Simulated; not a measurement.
System: rhombohedral A7 As. Method: r²SCAN (plane waves, PAW).

Run with plane-wave cutoff 560 eV, 18×18×18 k mesh, Fermi–Dirac smearing 0.05 eV, scalar-relativistic PAW data made under PBE.

Response to compression and expansion:

Shape and atoms are relaxed at each volume.

```
V (Å³/atom)  P (GPa)  direct gap at Γ (eV)  smallest gap on the k mesh (eV)   c (Å)
-----------  -------  --------------------  -------------------------------  ------
27.291          0.33                 2.972                            0.285  14.680
27.859          0.16                 2.938                            0.466  14.994
28.428          0.00                 2.905                            0.629  15.299
28.996         -0.12                 2.876                            0.784  15.608
29.565         -0.20                 2.850                            0.928  15.916
```

The fundamental gap (0.63 eV at the equilibrium volume, on the SCF mesh) lies elsewhere than Γ–Γ.

Note: the relaxed cell (28.43 Å³/atom) is far larger than that of real arsenic (about 21.5 Å³/atom), with the layers pushed apart, and the gaps belong to this expanded cell, whereas real arsenic is a semimetal; the cell comes from a level without a dispersion term, which matters for the spacing of layers, chains or molecules; the bulk modulus comes from volumes at which shape and atoms were relaxed.

Spin–orbit coupling is not included.
